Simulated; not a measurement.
Input (CCSD(T)/aug-cc-pV(D+d)Z):
A basis named .json is the Basis Set Exchange file of that set.

Input:
```yaml
crystal:
  periodic: [false, false, false]
  atoms:
    - {symbol: Si, position_ang: [0.13481390, -0.00182868, 0.00000152]}
    - {symbol: H, position_ang: [-0.95884006, -1.10354087, 0.01036727]}
    - {symbol: H, position_ang: [-0.92855461, 1.12914243, -0.01038861]}
basis:
  gaussian:
    orbitals: aug-cc-pV_D+d_Z.json
total_charge: -1
magnetization: {spin_polarized: true, initial_magnetization: 1}
correlation: {method: ccsd_t, electrons: outside_noble_gas}
output: {forces: true}
```

Output:

```
Functional definition: HF
integrals: 0.03 GiB planned
514 factors; integrals over basis functions are off by at most 8.7e-4 eV
mean field: 0.08 GiB planned
mean field evaluation 1: about -7891.6935 eV, gradient 7.1e0 eV
mean field evaluation 2: about -7891.6937 eV, gradient 7.1e0 eV
mean field evaluation 4: about -7892.4716 eV, gradient 1.0e0 eV
mean field evaluation 8: about -7892.5033 eV, gradient 1.1e-3 eV
mean field evaluation 16: about -7892.5026 eV, gradient 1.3e-1 eV
mean field evaluation 32: about -7890.3173 eV, gradient 2.2e0 eV
mean field evaluation 64: about -7884.7787 eV, gradient 3.0e-3 eV
mean field evaluation 96: about -7890.1863 eV, gradient 1.7e0 eV
mean field evaluation 128: about -7889.9255 eV, gradient 1.2e-1 eV
mean field evaluation 160: about -7889.6087 eV, gradient 2.5e-3 eV
mean field evaluation 192: about -7889.4527 eV, gradient 5.5e-4 eV
mean field -7892.50330673 eV, -290.0441467913 hartree, gradient 2.6e-6 eV, S^2 0.773029; 10 other end points of the search recorded, 0 dependent functions left out
determinant -7892.50330673 eV, -290.0441467913 hartree, with singles and doubles -7896.18481484 eV, -290.1794397190 hartree
determinant -7890.73559568 eV, -289.9791846086 hartree, with singles and doubles -7894.30034336 eV, -290.1101866694 hartree
determinant -7890.38854279 eV, -289.9664306502 hartree, with singles and doubles -7894.09163822 eV, -290.1025168971 hartree
determinant -7890.24520449 eV, -289.9611630649 hartree, with singles and doubles -7893.75654986 eV, -290.0902026271 hartree
determinant -7890.06484104 eV, -289.9545348302 hartree, with singles and doubles -7893.06709624 eV, -290.0648656738 hartree
determinant -7889.92486292 eV, -289.9493907292 hartree, with singles and doubles -7893.44242459 eV, -290.0786587362 hartree
determinant -7889.60868638 eV, -289.9377714557 hartree, with singles and doubles -7892.55903772 eV, -290.0461948674 hartree
determinant -7889.48744466 eV, -289.9333159045 hartree, with singles and doubles -7893.01331947 eV, -290.0628894139 hartree
determinant -7889.38870204 eV, -289.9296871803 hartree, with singles and doubles -7892.70748457 eV, -290.0516501888 hartree
5 core orbitals not correlated
reference -7892.50330673 eV, -290.0441467913 hartree; 4, 3 occupied and 41, 42 virtual orbitals, 514 factors
densities: 0.15 GiB planned
second order -2.90446653 eV of doubles, -0.00000000 eV of singles
coupled cluster: 0.12 GiB planned
cycle   1  -3.65857807 eV  change   -9.4e-2 eV  update   1.5e-2
cycle   2  -3.66101895 eV  change   -2.4e-3 eV  update   4.3e-3
cycle   3  -3.66254656 eV  change   -1.5e-3 eV  update   1.4e-3
cycle   4  -3.66291204 eV  change   -3.7e-4 eV  update   4.2e-4
cycle   5  -3.66291360 eV  change   -1.6e-6 eV  update   1.6e-4
cycle   6  -3.66293692 eV  change   -2.3e-5 eV  update   6.2e-5
cycle   7  -3.66294921 eV  change   -1.2e-5 eV  update   2.7e-5
cycle   8  -3.66294472 eV  change    4.5e-6 eV  update   1.1e-5
cycle   9  -3.66294132 eV  change    3.4e-6 eV  update   4.4e-6
cycle  10  -3.66294096 eV  change    3.6e-7 eV  update   1.8e-6
cycle  11  -3.66294140 eV  change   -4.4e-7 eV  update   7.1e-7
perturbative correction -0.11615384 eV, -0.0042685749 hartree
the calculation of the forces begins
Total energy: -7896.28240197 eV, -290.1830259800 hartree
Atom 0 at     0.134814    -0.001829     0.000002 Å, force     0.059527    -0.000807     0.000001 eV/Å
Atom 1 at    -0.958840    -1.103541     0.010367 Å, force    -0.030598    -0.061098     0.000571 eV/Å
Atom 2 at    -0.928555     1.129142    -0.010389 Å, force    -0.028929     0.061906    -0.000572 eV/Å
Dipole moment:    -0.050631     0.000687    -0.000001 e Å
```
